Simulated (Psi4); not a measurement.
# BPH3F (SMILES FBP) at SVWN5/def2-SVPD

Aim: the vertical singlet–triplet gap of BPH3F at SVWN5/def2-SVPD, from 2 runs. 

Program for the calculation: Psi4 1.11.

1 further run of the same task is left out (set aside as unsound or not needed).

### Step 1. The structure to begin with

The species is BPH3F (6 atoms), meant as a singlet with charge 0. SMILES: `FBP`. Geometry: relaxed at GFN2-xTB. This is one conformer, not always the lowest.

Bond lengths: F1–B2 1.315 Å, B2–P3 1.888 Å, B2–H4 1.174 Å, P3–H5 1.380 Å, P3–H6 1.381 Å. Angles: F1–B2–P3 119.3°, F1–B2–H4 116.7°, P3–B2–H4 123.7°, B2–P3–H5 98.2°, B2–P3–H6 98.4°, H5–P3–H6 95.7°.

### Step 2. The energy at SVWN5/def2-SVPD

File job.inp:

```
memory 1600 mb

molecule mol {
  F
  B 1 R2
  P 2 R3 1 A3
  H 2 R4 1 A4 3 D4
  H 3 R5 2 A5 4 D5
  H 3 R6 5 A6 2 D6

  R2 = 1.315428
  R3 = 1.887724
  A3 = 119.30316
  R4 = 1.174175
  A4 = 116.71258
  D4 = 173.694
  R5 = 1.379609
  A5 = 98.22823
  D5 = 46.94983
  R6 = 1.380975
  A6 = 95.69736
  D6 = -99.40953
  symmetry c1
  no_reorient
  no_com
}

set {
  basis                def2-SVPD
  reference            rks
  puream               true
  e_convergence        1e-09
  d_convergence        1e-08
  scf_type             pk
  dft_radial_points    99
  dft_spherical_points 590
}

energy_value, wavefunction = energy("scf", dft_functional={"name": "SVWN5", "x_functionals": {"LDA_X": {}}, "c_functionals": {"LDA_C_VWN": {}}}, return_wfn=True)
oeprop(wavefunction, "MAYER_INDICES", "WIBERG_LOWDIN_INDICES", "QUADRUPOLE")
print_variables()
```

Launch:

```console
$ psi4 -i job.inp -o job.out -n 1
```

job.out:

```text
[...]
  Running in c1 symmetry.
[...]
  Nuclear repulsion =   89.428122186858403
[...]
  Multiplicity = 1
[...]
  Nalpha       = 16
  Nbeta        = 16
[...]
    Number of basis functions: 91
[...]
   @RKS iter   1:  -465.36088495980482   -1.74484e-01   5.16987e-03 ADIIS/DIIS
[...]
   @RKS iter  12:  -465.49184002199030   -3.29692e-12   3.36606e-09 DIIS
[...]
    Orbital Energies [Eh]
    ---------------------
    Doubly Occupied:
       1A    -75.973876     2A    -24.123891     3A     -6.495328
       4A     -6.275384     5A     -4.529469     6A     -4.527896
       7A     -4.524768     8A     -1.104286     9A     -0.606371
      10A     -0.506282    11A     -0.436943    12A     -0.426343
      13A     -0.391745    14A     -0.358057    15A     -0.296100
      16A     -0.245544
[...]
  @RKS Final Energy:  -465.49184002199030
   => Energetics <=
    Nuclear Repulsion Energy =             89.4281221868584026
    One-Electron Energy =                -823.2892166448174294
    Two-Electron Energy =                 304.9791897457992604
    DFT Exchange-Correlation Energy =     -36.6099353098305826
    Empirical Dispersion Energy =           0.0000000000000000
    VV10 Nonlocal Energy =                  0.0000000000000000
    Total Energy =                       -465.4918400219902992
[...]
 Multipole Moments:
 ------------------------------------------------------------------------------------
     Multipole            Electronic (a.u.)      Nuclear  (a.u.)        Total (a.u.)
 ------------------------------------------------------------------------------------
 L = 1.  Multiply by 2.5417464519 to convert [e a0] to [Debye]
 Dipole X            :          1.3281456           -1.5874604           -0.2593148
 Dipole Y            :          0.8398974           -0.9071219           -0.0672245
 Dipole Z            :         -2.5336268            2.8349443            0.3013175
 Magnitude           :                                                    0.4031818
 L = 2.  Multiply by 1.3450342976 to convert [e a0^2] to [Debye ang]
 Quadrupole XX       :        -24.5404187            5.6494316          -18.8909871
 Quadrupole XY       :         -6.3020005            7.0983946            0.7963941
[...]
```

It took 8.4 s on 1 thread of Intel Xeon Platinum 8488C (Sapphire Rapids), shared host; peak memory 0.55 GiB.

### Step 3. The triplet at the same level

File bfh3p.py:

```python
import psi4

psi4.set_memory('1600 MB')
psi4.set_num_threads(1)
psi4.set_output_file('psi4.out', False)

m = psi4.geometry("""
0 3
F     -2.34123839    -2.25544482     1.27329746
B     -0.31539529    -1.56284130     0.01018562
P      1.23623993     1.55726661     0.77363498
H      0.54176558    -3.05152975    -1.39425883
H      1.79733741     2.30064707    -1.66140941
H     -0.91870925     3.01190219     0.99853128
units au
symmetry c1
""")

psi4.set_options({
    'basis': 'def2-SVPD',
    'reference': 'uks',
    'puream': True,
    'e_convergence': 1e-09,
    'd_convergence': 1e-08,
    'scf_type': 'pk',
    'dft_radial_points': 99,
    'dft_spherical_points': 590,
    'maxiter': 200,
})

energy_value, wavefunction = psi4.energy("scf", dft_functional={"name": "SVWN5", "x_functionals": {"LDA_X": {}}, "c_functionals": {"LDA_C_VWN": {}}}, return_wfn=True)
psi4.oeprop(wavefunction, "MAYER_INDICES", "LOWDIN_CHARGES", "QUADRUPOLE")
print('E =', round(energy_value, 9))
```

Launch:

```console
$ python bfh3p.py
```

psi4.out:

```text
[...]
  Running in c1 symmetry.
[...]
  Nuclear repulsion =   89.428122536243592
[...]
  Multiplicity = 3
[...]
  Nalpha       = 17
  Nbeta        = 15
[...]
    Number of basis functions: 91
[...]
   @UKS iter   1:  -465.09452520880882    9.18769e-02   6.40691e-03 DIIS/ADIIS
[...]
   @UKS iter  14:  -465.33554753734251   -3.75167e-12   7.43073e-09 DIIS
[...]
   @S^2 Observed:                2.002214532E+00
[...]
    Orbital Energies [Eh]
    ---------------------
    Alpha Occupied:
       1A    -76.037942     2A    -24.110428     3A     -6.452072
       4A     -6.334783     5A     -4.590650     6A     -4.587276
       7A     -4.584990     8A     -1.090001     9A     -0.646203
      10A     -0.495854    11A     -0.437332    12A     -0.412091
      13A     -0.404441    14A     -0.384125    15A     -0.317760
      16A     -0.287718    17A     -0.094397
    Alpha Virtual:
      18A     -0.038423    19A     -0.023537    20A      0.002719
      21A      0.028212    22A      0.058820    23A      0.062575
      24A      0.076809    25A      0.092547    26A      0.107433
[...]
  @UKS Final Energy:  -465.33554753734251
   => Energetics <=
    Nuclear Repulsion Energy =             89.4281225362435919
    One-Electron Energy =                -822.6603725179274988
    Two-Electron Energy =                 304.4857239406568965
    DFT Exchange-Correlation Energy =     -36.5890214963154889
    Empirical Dispersion Energy =           0.0000000000000000
    VV10 Nonlocal Energy =                  0.0000000000000000
    Total Energy =                       -465.3355475373425065
[...]
 Multipole Moments:
 ------------------------------------------------------------------------------------
     Multipole            Electronic (a.u.)      Nuclear  (a.u.)        Total (a.u.)
 ------------------------------------------------------------------------------------
 L = 1.  Multiply by 2.5417464519 to convert [e a0] to [Debye]
 Dipole X            :         -0.9643755            1.4303349            0.4659594
 Dipole Y            :         -1.3630006            2.2777050            0.9147043
 Dipole Z            :          1.9789422           -2.0361758           -0.0572336
 Magnitude           :                                                    1.0281429
 L = 2.  Multiply by 1.3450342976 to convert [e a0^2] to [Debye ang]
 Quadrupole XX       :        -97.0704520           76.9610325          -20.1094195
 Quadrupole XY       :        -78.5091214           78.4741425           -0.0349788
[...]
```

Standard output:

```text
E = -465.335547537
```

Run time: 15 s. Hardware: 1 thread of Intel Xeon Platinum 8488C (Sapphire Rapids), shared host; peak memory 0.55 GiB.

### Step 4. Summary of results

At SVWN5/def2-SVPD:

| quantity | value |
| --- | --- |
| singlet: total energy | -465.49184 Eh |
| singlet: dipole moment | 1.02 D |
| singlet: HOMO energy | -6.68 eV |
| singlet: LUMO energy | -2.40 eV |
| singlet: HOMO–LUMO gap | 4.29 eV |
| triplet: total energy | -465.33555 Eh |
| triplet: dipole moment | 2.61 D |
| triplet: HOMO energy (highest over α and β) | -2.57 eV |
| triplet: ⟨S²⟩ | 2.002 |
| vertical energy of the triplet above the singlet | 4.253 eV |

At this shape the triplet lies 4.25 eV (98 kcal/mol) above the singlet.
